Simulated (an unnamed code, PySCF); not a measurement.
System: C3H3F4, net charge 0, doublet state. It need not be the lowest isomer of its formula. 
Coordinates optimised at B3LYP-D3(BJ)/def2-TZVP (unnamed code):
SMILES: F[C](F)CC(F)F
```xyz
10

F      1.9941     0.8512    -1.1601
C      1.1106     0.5752    -0.2000
F      1.7511     0.2764     0.9381
C      0.0353    -0.3833    -0.5892
C     -1.0751    -0.4585     0.4385
F     -1.7608     0.7207     0.4792
F     -1.9583    -1.4324     0.0659
H      0.4629    -1.3870    -0.7105
H     -0.3918    -0.0741    -1.5430
H     -0.7308    -0.6826     1.4496
```
Charge 0, spin multiplicity 2.


Property: enthalpy of formation at 298 K (from the atomisation energy, B3LYP-D3(BJ)/def2-TZVP harmonic zero-point and thermal terms from PySCF, and the atoms' enthalpies of formation in the G2/97 table; no spin-orbit terms, and no core term in the frozen-core levels), in kcal/mol. Cores are frozen in the correlated levels unless marked. Open shells are spin-unrestricted. Spin-orbit coupling is left out. Non-relativistic. The coupled-cluster limit lacks core correlation, which all-electron functionals hold. Basis-set limits of correlation are two-point, X^-3; Hartree-Fock from the larger set.

| level | program | enthalpy of formation at 298 K (kcal/mol) |
|---|---|---|
| SVWN5/def2-TZVPD | unnamed code | -366.6 |
| CAM-B3LYP/def2-TZVPD | unnamed code | -179.2 |

Q: What does CCSD(T)/CBS(cc-pVTZ,cc-pVQZ) (unnamed code) give?

A: -171.8 kcal/mol, so CAM-B3LYP/def2-TZVPD differs from it by -7.4 kcal/mol.
